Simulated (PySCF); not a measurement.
The group X on NC-X is varied. Gas-phase values, no solvent. One relaxed conformer stands for each flexible species; it need not be the lowest. Strings in code marks are SMILES.

Method: PBE-D3(BJ)/def2-TZVP // B3LYP-D3(BJ)/def2-TZVP run with PySCF. Delta-SCF ions had no search for a lower state. Excitations are Tamm–Dancoff values on a coarser integration grid. The basis has no diffuse functions, so Rydberg states are missing or too high.

```tsv
species	T1 excitation (TDA) (eV)	vertical ionisation energy (Delta-SCF) (eV)	HOMO–LUMO gap (eV)
X = H (`C#N`)	–	13.81	8.18
X = methyl	–	12.14	7.92
X = hydroxy (`N#CO`)	6.04	11.83	…
X = methoxy (`COC#N`)	6.25	10.91	6.49
X = vinyl (`N#CC=C`)	3.78	…	4.65
X = boryl (`BC#N`)	3.72	12.08	…
X = selanyl (`[SeH]C#N`)	4.33	…	…
X = cyanomethyl	6.42	11.98	7.18
```

**Question.** Complete the blanks.

**Answer.** 
- X = hydroxy (`N#CO`), HOMO–LUMO gap (eV): 6.21
- X = vinyl (`N#CC=C`), vertical ionisation energy (Delta-SCF) (eV): 10.72
- X = boryl (`BC#N`), HOMO–LUMO gap (eV): 4.04
- X = selanyl (`[SeH]C#N`), vertical ionisation energy (Delta-SCF) (eV): 10.19
- X = selanyl (`[SeH]C#N`), HOMO–LUMO gap (eV): 4.61
